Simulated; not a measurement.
**Molecular dynamics of C2H4 + F, charge -1**

Input file:

```yaml
crystal:
  periodic: [false, false, false]
  atoms:
    - { symbol: F, position_ang: [-0.05169, 0.745173, -2.46581] }
    - { symbol: C, position_ang: [0.397352, -0.068524, 0.963906] }
    - { symbol: C, position_ang: [-0.379263, -0.186347, -0.120449] }
    - { symbol: H, position_ang: [0.174401, -0.510623, 1.952741] }
    - { symbol: H, position_ang: [1.341119, 0.500004, 0.927714] }
    - { symbol: H, position_ang: [-0.183088, 0.306281, -1.318489] }
    - { symbol: H, position_ang: [-1.298729, -0.785964, 0.060387] }
total_charge: -1
basis:
  gaussian: { orbitals: def2-SVP }
hamiltonian:
  xc: cam_b3lyp
  dispersion: d4
md:
  timestep: 3.0
  n_steps: 40
  ensemble: nvt_nose_hoover
  temperature: 500.0
  initial_velocities: maxwell_boltzmann
  seed: 235186
scf:
  lower_state_search: "off"
```

Run as:

```bash
$ dft run input.yaml --threads 1 --pin off --max-ram 2048MiB --backend cpu --events-out ev --progress --plain --runs-dir out
```

It starts from a relaxed structure.

Output, in part (step lines, the closing report, with atoms numbered from 0; the dipole of an ion depends on the origin):

```
md step     0: t =     0.00 fs  T =   500.0 K  F+E_penalty+E_count = -4848.93634383 eV  E_kin = 0.323150 eV  conserved = -4848.61319384 eV  (13 SCF iters)
md step    33: t =    99.00 fs  T = 1535103.7 K  F+E_penalty+E_count = -4522.12287315 eV  E_kin = 992.137519 eV  conserved = 93878.23465314 eV  (218 SCF iters)
md step    34: t =   102.00 fs  T = 783925.1 K  F+E_penalty+E_count = -4812.43090197 eV  E_kin = 506.650819 eV  conserved = 199320.87668195 eV  (519 SCF iters)
md step    35: t =   105.00 fs  T = 10579.2 K  F+E_penalty+E_count = -4812.42993933 eV  E_kin = 6.837366 eV  conserved = 199320.87666846 eV  (84 SCF iters)
md step    36: t =   108.00 fs  T =   704.8 K  F+E_penalty+E_count = -4812.42976881 eV  E_kin = 0.455494 eV  conserved = 199320.87666683 eV  (47 SCF iters)
md step    37: t =   111.00 fs  T =    83.1 K  F+E_penalty+E_count = -4812.42973130 eV  E_kin = 0.053723 eV  conserved = 199320.87666623 eV  (46 SCF iters)
md step    38: t =   114.00 fs  T =    13.4 K  F+E_penalty+E_count = -4812.42973215 eV  E_kin = 0.008691 eV  conserved = 199320.87666592 eV  (27 SCF iters)
md step    39: t =   117.00 fs  T =     2.7 K  F+E_penalty+E_count = -4812.42974796 eV  E_kin = 0.001738 eV  conserved = 199320.87666573 eV  (28 SCF iters)
[... lines left out ...]
md step    40: t =   120.00 fs  T =     0.6 K  F+E_penalty+E_count = -4812.42977116 eV  E_kin = 0.000413 eV  conserved = 199320.87666560 eV  (16 SCF iters)
Total energy: -4812.43015800 eV, -176.8535463240 hartree
Atom 0 at     1.719480    -2.614228     2.983983 Å, force     0.014164     0.017018    -0.000386 eV/Å
Atom 1 at     4.503707     1.562061     1.573516 Å, force    -0.007411    -0.010978     0.003877 eV/Å
Atom 2 at    -3.158637    -1.411092    -1.218142 Å, force     0.003761    -0.001130     0.003166 eV/Å
Atom 3 at    -7.609187    -4.625430    18.856591 Å, force     0.002599     0.001067    -0.002795 eV/Å
Atom 4 at    11.323703     2.571557     8.190027 Å, force    -0.011818    -0.005985    -0.003786 eV/Å
Atom 5 at   -38.444819    63.205026  -116.591596 Å, force     0.000020    -0.000070     0.000116 eV/Å
Atom 6 at   -14.430214    -3.160583    -5.732470 Å, force    -0.001314     0.000079    -0.000192 eV/Å
Dipole moment:     7.127061    -8.412105    14.981544 e Å
```

The steps, from the saved trajectory:

```json
{"time (fs)": "0", "T (K)": "500", "potential energy less start (eV)": "0.000", "conserved less start (meV/atom)": "0.00"}
{"time (fs)": "3", "T (K)": "307", "potential energy less start (eV)": "0.199", "conserved less start (meV/atom)": "10.57"}
{"time (fs)": "6", "T (K)": "169", "potential energy less start (eV)": "0.257", "conserved less start (meV/atom)": "6.17"}
{"time (fs)": "9", "T (K)": "230", "potential energy less start (eV)": "0.264", "conserved less start (meV/atom)": "12.75"}
{"time (fs)": "12", "T (K)": "365", "potential energy less start (eV)": "0.268", "conserved less start (meV/atom)": "25.62"}
{"time (fs)": "15", "T (K)": "450", "potential energy less start (eV)": "0.180", "conserved less start (meV/atom)": "20.89"}
{"time (fs)": "18", "T (K)": "408", "potential energy less start (eV)": "0.589", "conserved less start (meV/atom)": "75.14"}
{"time (fs)": "21", "T (K)": "869", "potential energy less start (eV)": "1.210", "conserved less start (meV/atom)": "206.27"}
{"time (fs)": "24", "T (K)": "492", "potential energy less start (eV)": "1.606", "conserved less start (meV/atom)": "227.85"}
{"time (fs)": "27", "T (K)": "1834", "potential energy less start (eV)": "0.431", "conserved less start (meV/atom)": "183.74"}
{"time (fs)": "30", "T (K)": "19195", "potential energy less start (eV)": "6.718", "conserved less start (meV/atom)": "2701.97"}
{"time (fs)": "33", "T (K)": "94016", "potential energy less start (eV)": "6.173", "conserved less start (meV/atom)": "10295.08"}
{"time (fs)": "36", "T (K)": "64519", "potential energy less start (eV)": "7.060", "conserved less start (meV/atom)": "10331.29"}
{"time (fs)": "39", "T (K)": "45408", "potential energy less start (eV)": "5.727", "conserved less start (meV/atom)": "10307.16"}
{"time (fs)": "42", "T (K)": "44629", "potential energy less start (eV)": "10.023", "conserved less start (meV/atom)": "12067.46"}
{"time (fs)": "45", "T (K)": "72583", "potential energy less start (eV)": "10.961", "conserved less start (meV/atom)": "16558.81"}
{"time (fs)": "48", "T (K)": "48893", "potential energy less start (eV)": "13.297", "conserved less start (meV/atom)": "16965.23"}
{"time (fs)": "51", "T (K)": "36329", "potential energy less start (eV)": "12.914", "conserved less start (meV/atom)": "17354.77"}
{"time (fs)": "54", "T (K)": "26723", "potential energy less start (eV)": "18.386", "conserved less start (meV/atom)": "18355.76"}
{"time (fs)": "57", "T (K)": "38846", "potential energy less start (eV)": "15.083", "conserved less start (meV/atom)": "20142.75"}
{"time (fs)": "60", "T (K)": "23422", "potential energy less start (eV)": "18.520", "conserved less start (meV/atom)": "20295.65"}
{"time (fs)": "63", "T (K)": "16395", "potential energy less start (eV)": "17.938", "conserved less start (meV/atom)": "20226.04"}
{"time (fs)": "66", "T (K)": "46354", "potential energy less start (eV)": "26.743", "conserved less start (meV/atom)": "25338.16"}
{"time (fs)": "69", "T (K)": "195840", "potential energy less start (eV)": "62.102", "conserved less start (meV/atom)": "51077.93"}
{"time (fs)": "72", "T (K)": "270873", "potential energy less start (eV)": "34.467", "conserved less start (meV/atom)": "73775.67"}
{"time (fs)": "75", "T (K)": "113660", "potential energy less start (eV)": "35.016", "conserved less start (meV/atom)": "73738.40"}
{"time (fs)": "78", "T (K)": "55548", "potential energy less start (eV)": "35.142", "conserved less start (meV/atom)": "73738.19"}
{"time (fs)": "81", "T (K)": "29966", "potential energy less start (eV)": "35.137", "conserved less start (meV/atom)": "73738.56"}
{"time (fs)": "84", "T (K)": "17603", "potential energy less start (eV)": "35.018", "conserved less start (meV/atom)": "73739.34"}
{"time (fs)": "87", "T (K)": "11236", "potential energy less start (eV)": "34.749", "conserved less start (meV/atom)": "73741.09"}
{"time (fs)": "90", "T (K)": "8008", "potential energy less start (eV)": "34.207", "conserved less start (meV/atom)": "73745.91"}
{"time (fs)": "93", "T (K)": "7119", "potential energy less start (eV)": "32.982", "conserved less start (meV/atom)": "73765.52"}
{"time (fs)": "96", "T (K)": "9895", "potential energy less start (eV)": "29.318", "conserved less start (meV/atom)": "73796.41"}
{"time (fs)": "99", "T (K)": "1535104", "potential energy less start (eV)": "326.813", "conserved less start (meV/atom)": "14103835.41"}
{"time (fs)": "102", "T (K)": "783925", "potential energy less start (eV)": "36.505", "conserved less start (meV/atom)": "29167069.98"}
{"time (fs)": "105", "T (K)": "10579", "potential energy less start (eV)": "36.506", "conserved less start (meV/atom)": "29167069.98"}
{"time (fs)": "108", "T (K)": "705", "potential energy less start (eV)": "36.507", "conserved less start (meV/atom)": "29167069.98"}
{"time (fs)": "111", "T (K)": "83", "potential energy less start (eV)": "36.507", "conserved less start (meV/atom)": "29167069.98"}
{"time (fs)": "114", "T (K)": "13", "potential energy less start (eV)": "36.507", "conserved less start (meV/atom)": "29167069.98"}
{"time (fs)": "117", "T (K)": "3", "potential energy less start (eV)": "36.507", "conserved less start (meV/atom)": "29167069.98"}
{"time (fs)": "120", "T (K)": "1", "potential energy less start (eV)": "36.507", "conserved less start (meV/atom)": "29167069.98"}
```

The run went to its last step. The conserved energy changed by up to 2.9e+07 meV per atom, so the integration failed: the time step of 3 fs is too long for the fastest motions that this run met, and the later frames carry no physical meaning.

Parted: C2–C3 1.34 → 8.68 Å, C2–H4 1.11 → 21.99 Å, C2–H5 1.10 → 9.56 Å, C3–H6 1.31 → 136.86 Å, C3–H7 1.11 → 12.27 Å. It ends as C + C + F + H + H + H + H (total charge -1). Pairs count as bonded within 1.25 times the sum of covalent radii (0.12 Å more for H–H).

Last frame:

```xyz
7
Properties=species:S:1:pos:R:3
F 1.720 -2.614 2.984
C 4.504 1.562 1.573
C -3.159 -1.411 -1.218
H -7.609 -4.625 18.857
H 11.324 2.572 8.190
H -38.445 63.205 -116.592
H -14.430 -3.161 -5.732
```

Time of the run: 68 s on 1 thread of Arm Neoverse V1, with other jobs on the host, peak memory 0.13 GiB.
